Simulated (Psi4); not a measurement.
# BF2 (SMILES F[B]F) at U-revPBE/cc-pVTZ

What is the vertical ionisation energy of BF2 at U-revPBE/cc-pVTZ? 

The results are computed with Psi4 1.11.

1 further run of the same task is left out (set aside as unsound or not needed).

### 1 The structure to begin with

The species is BF2 (3 atoms), meant as a doublet with charge 0. SMILES: `F[B]F`. The shape is that of a PBE0-D4/def2-TZVP optimisation.

Bond lengths: F1–B2 1.306 Å, B2–F3 1.306 Å. Angles: F1–B2–F3 121.1°.

### 2 Energy and forces at U-revPBE/cc-pVTZ

Contents of job.json:

```json
{
  "schema_name": "qcschema_input",
  "schema_version": 1,
  "molecule": {
    "schema_name": "qcschema_molecule",
    "schema_version": 2,
    "symbols": ["F", "B", "F"],
    "geometry": [0.96961847, -1.97344099, 0.30235618, 0.52723359, 0.45447913, 0.34260735, -1.51726111, 1.39631863, -0.67009688],
    "molecular_charge": 0,
    "molecular_multiplicity": 2,
    "fix_symmetry": "c1",
    "fix_com": true,
    "fix_orientation": true
  },
  "driver": "gradient",
  "model": {
    "method": "revpbe",
    "basis": "cc-pVTZ"
  },
  "keywords": {
    "reference": "uks",
    "puream": true,
    "e_convergence": 1e-09,
    "d_convergence": 1e-08,
    "scf_type": "pk",
    "dft_radial_points": 99,
    "dft_spherical_points": 590,
    "maxiter": 200,
    "scf_properties": ["LOWDIN_CHARGES", "MULLIKEN_CHARGES", "QUADRUPOLE"]
  }
}
```

Run with:

```
$ psi4 --qcschema job.json -n 1 --memory 1600MB
```

stdout:

```text
[...]
  Running in c1 symmetry.
[...]
  Nuclear repulsion =   55.302284354231013
[...]
  Multiplicity = 2
[...]
  Nalpha       = 12
  Nbeta        = 11
[...]
    Number of basis functions: 90
[...]
   @UKS iter   1:  -224.51003308555201   -3.27026e-01   5.52877e-03 DIIS/ADIIS
[...]
   @UKS iter  11:  -224.58130194147859   -1.87583e-12   1.70265e-09 DIIS
[...]
   @S^2 Observed:                7.521464318E-01
[...]
    Orbital Energies [Eh]
    ---------------------
    Alpha Occupied:
       1A    -24.313690     2A    -24.313676     3A     -6.644271
       4A     -1.163189     5A     -1.138722     6A     -0.535756
       7A     -0.496858     8A     -0.452930     9A     -0.448440
      10A     -0.400501    11A     -0.384950    12A     -0.207801
    Alpha Virtual:
      13A     -0.058729    14A      0.078473    15A      0.087305
      16A      0.142533    17A      0.144621    18A      0.292656
      19A      0.315827    20A      0.383741    21A      0.434111
      22A      0.461476    23A      0.475271    24A      0.567148
      25A      0.769265    26A      0.780680    27A      0.789159
[...]
  @UKS Final Energy:  -224.58130194147859
   => Energetics <=
    Nuclear Repulsion Energy =             55.3022843542310127
    One-Electron Energy =                -421.1050976281479734
    Two-Electron Energy =                 166.1376554365934908
    DFT Exchange-Correlation Energy =     -24.9161441041551157
    Empirical Dispersion Energy =           0.0000000000000000
    VV10 Nonlocal Energy =                  0.0000000000000000
    Total Energy =                       -224.5813019414785856
[...]
 Multipole Moments:
 ------------------------------------------------------------------------------------
     Multipole            Electronic (a.u.)      Nuclear  (a.u.)        Total (a.u.)
 ------------------------------------------------------------------------------------
 L = 1.  Multiply by 2.5417464519 to convert [e a0] to [Debye]
 Dipole X            :          2.3222197           -2.2926158            0.0296039
 Dipole Y            :          2.9490524           -2.9217056            0.0273468
 Dipole Z            :          1.6160729           -1.5966296            0.0194434
 Magnitude           :                                                    0.0447469
 L = 2.  Multiply by 1.3450342976 to convert [e a0^2] to [Debye ang]
 Quadrupole XX       :        -42.4108530           30.5700476          -11.8408054
 Quadrupole XY       :         35.4820205          -35.0904998            0.3915207
[...]
  Mulliken Charges: (a.u.)
   Center  Symbol    Alpha    Beta     Spin     Total
       1     F     4.57045  4.54092  0.02954 -0.11137
       2     B     2.85907  1.91815  0.94092  0.22278
       3     F     4.57048  4.54094  0.02954 -0.11141
   Total alpha = 12.00000, Total beta = 11.00000, Total charge =  0.00000
  Lowdin Charges: (a.u.)
   Center  Symbol    Alpha    Beta     Spin     Total
       1     F     4.29438  4.23906  0.05532  0.46655
       2     B     3.41119  2.52184  0.88935 -0.93303
       3     F     4.29443  4.23910  0.05533  0.46647
[...]
  -Total Gradient:
     Atom            X                  Y                   Z
    ------   -----------------  -----------------  -----------------
       1       -0.004223046959     0.016804645704    -0.000358923155
       2       -0.009671339724    -0.009017503661    -0.006361732439
       3        0.013899796964    -0.007782125232     0.006724211205
[...]
```

The result, in JSON:

```text
{
 "driver": "gradient",
 "model": {
  "method": "revpbe",
  "basis": "cc-pVTZ"
 },
 "success": true,
 "return_result": [-0.004223046958616222, 0.016804645704430243, -0.0003589231550889648, -0.00967133972449774, -0.009017503660606885, -0.006361732439389117, 0.013899796964430222, -0.007782125231643705, 0.006724211204869046],
 "properties": {
  "calcinfo_nbasis": 90,
  "calcinfo_nmo": 90,
  "calcinfo_nalpha": 12,
  "calcinfo_nbeta": 11,
  "calcinfo_natom": 3,
  "nuclear_repulsion_energy": 55.30228435423101,
  "return_energy": -224.58130194147859,
  "return_gradient": [-0.004223046958616222, 0.016804645704430243, -0.0003589231550889648, -0.00967133972449774, -0.009017503660606885, -0.006361732439389117, 0.013899796964430222, -0.007782125231643705, 0.006724211204869046],
  "scf_one_electron_energy": -421.105097628148,
  "scf_two_electron_energy": 166.1376554365935,
  "scf_xc_energy": -24.916144104155116,
  "scf_dipole_moment": [0.029603893430635964, 0.02734682773176944, 0.0194433946662671],
  "scf_total_energy": -224.58130194147859,
  "scf_total_gradient": [-0.004223046958616222, 0.016804645704430243, -0.0003589231550889648, -0.00967133972449774, -0.009017503660606885, -0.006361732439389117, 0.013899796964430222, -0.007782125231643705, 0.006724211204869046],
  "scf_iterations": 11
 }
}
```

It took 16 s on 1 thread of Intel Xeon Platinum 8488C (Sapphire Rapids), shared host; peak memory 0.74 GiB.

### 3 The singlet cation, same level

Contents of input.json:

```json
{
  "schema_name": "qcschema_input",
  "schema_version": 1,
  "molecule": {
    "schema_name": "qcschema_molecule",
    "schema_version": 2,
    "symbols": ["F", "B", "F"],
    "geometry": [0.96961847, -1.97344099, 0.30235618, 0.52723359, 0.45447913, 0.34260735, -1.51726111, 1.39631863, -0.67009688],
    "molecular_charge": 1,
    "molecular_multiplicity": 1,
    "fix_symmetry": "c1"
  },
  "driver": "gradient",
  "model": {
    "method": "revpbe",
    "basis": "cc-pVTZ"
  },
  "keywords": {
    "puream": true,
    "e_convergence": 1e-09,
    "d_convergence": 1e-08,
    "scf_type": "pk",
    "dft_radial_points": 99,
    "dft_spherical_points": 590
  }
}
```

Run with:

```
$ psi4 --qcschema input.json -n 1 --memory 1600MB
```

stdout:

```text
[...]
  Running in c1 symmetry.
[...]
  Nuclear repulsion =   55.302284354231006
[...]
  Multiplicity = 1
[...]
  Nalpha       = 11
  Nbeta        = 11
[...]
    Number of basis functions: 90
[...]
   @RKS iter   1:  -224.14574081778966    3.72659e-02   4.99689e-03 ADIIS/DIIS
[...]
   @RKS iter  10:  -224.21055886105520   -1.59162e-12   2.85972e-09 DIIS
[...]
    Orbital Energies [Eh]
    ---------------------
    Doubly Occupied:
       1A    -24.659359     2A    -24.659345     3A     -7.072505
       4A     -1.491172     5A     -1.467272     6A     -0.853993
       7A     -0.820736     8A     -0.770544     9A     -0.768189
      10A     -0.716092    11A     -0.701352
[...]
  @RKS Final Energy:  -224.21055886105520
   => Energetics <=
    Nuclear Repulsion Energy =             55.3022843542310056
    One-Electron Energy =                -413.4015467140151259
    Two-Electron Energy =                 158.4198891252083570
    DFT Exchange-Correlation Energy =     -24.5311856264794521
    Empirical Dispersion Energy =           0.0000000000000000
    VV10 Nonlocal Energy =                  0.0000000000000000
    Total Energy =                       -224.2105588610552047
[...]
 Multipole Moments:
 ------------------------------------------------------------------------------------
     Multipole            Electronic (a.u.)      Nuclear  (a.u.)        Total (a.u.)
 ------------------------------------------------------------------------------------
 L = 1.  Multiply by 2.5417464519 to convert [e a0] to [Debye]
 Dipole X            :          1.1467240           -0.1595680            0.9871560
 Dipole Y            :          0.8962896           -0.1247259            0.7715637
 Dipole Z            :          0.0000000           -0.0000000            0.0000000
 Magnitude           :                                                    1.2529116
[...]
  -Total Gradient:
     Atom            X                  Y                   Z
    ------   -----------------  -----------------  -----------------
       1       -0.038460179779    -0.050862931252    -0.000000000000
       2        0.097144028172     0.075894894909     0.000000000000
       3       -0.058677708988    -0.025027165490     0.000000000000
[...]
```

The result, in JSON:

```text
{
 "driver": "gradient",
 "model": {
  "method": "revpbe",
  "basis": "cc-pVTZ"
 },
 "success": true,
 "return_result": [-0.03846017977939975, -0.050862931251516974, -3.137795766650498e-14, 0.09714402817198203, 0.07589489490913598, 1.599220153595209e-14, -0.05867770898781216, -0.025027165490302566, 1.6692522977101693e-14],
 "properties": {
  "calcinfo_nbasis": 90,
  "calcinfo_nmo": 90,
  "calcinfo_nalpha": 11,
  "calcinfo_nbeta": 11,
  "calcinfo_natom": 3,
  "nuclear_repulsion_energy": 55.302284354231006,
  "return_energy": -224.2105588610552,
  "return_gradient": [-0.03846017977939975, -0.050862931251516974, -3.137795766650498e-14, 0.09714402817198203, 0.07589489490913598, 1.599220153595209e-14, -0.05867770898781216, -0.025027165490302566, 1.6692522977101693e-14],
  "scf_one_electron_energy": -413.4015467140151,
  "scf_two_electron_energy": 158.41988912520836,
  "scf_xc_energy": -24.531185626479452,
  "scf_dipole_moment": [0.9871559851369576, 0.7715636625080744, 1.2473802240449181e-15],
  "scf_total_energy": -224.2105588610552,
  "scf_total_gradient": [-0.03846017977939975, -0.050862931251516974, -3.137795766650498e-14, 0.09714402817198203, 0.07589489490913598, 1.599220153595209e-14, -0.05867770898781216, -0.025027165490302566, 1.6692522977101693e-14],
  "scf_iterations": 10
 }
}
```

It took 13 s on 1 thread of Intel Xeon Platinum 8488C (Sapphire Rapids), shared host; peak memory 0.73 GiB.

### 4 What came out

At U-revPBE/cc-pVTZ:

| quantity | value |
| --- | --- |
| doublet BF2: total energy | -224.58130 Eh |
| doublet BF2: dipole moment | 0.11 D |
| doublet BF2: HOMO energy (highest over α and β) | -5.65 eV |
| doublet BF2: LUMO energy (lowest over α and β) | -2.93 eV |
| doublet BF2: ⟨S²⟩ | 0.752 |
| doublet BF2: largest force on an atom | 0.891 eV/Å |
| singlet cation: total energy | -224.21056 Eh |
| singlet cation: HOMO energy | -19.08 eV |
| singlet cation: LUMO energy | -14.10 eV |
| singlet cation: HOMO–LUMO gap | 4.98 eV |
| singlet cation: largest force on an atom | 6.339 eV/Å |
| vertical ionisation energy (to the singlet cation) | 10.088 eV |

**Reading.** The vertical ionisation energy comes to 10.09 eV (233 kcal/mol). The largest force (doublet BF2) is 0.89 eV/Å: the shape isn't a stationary point for this species at this level. 
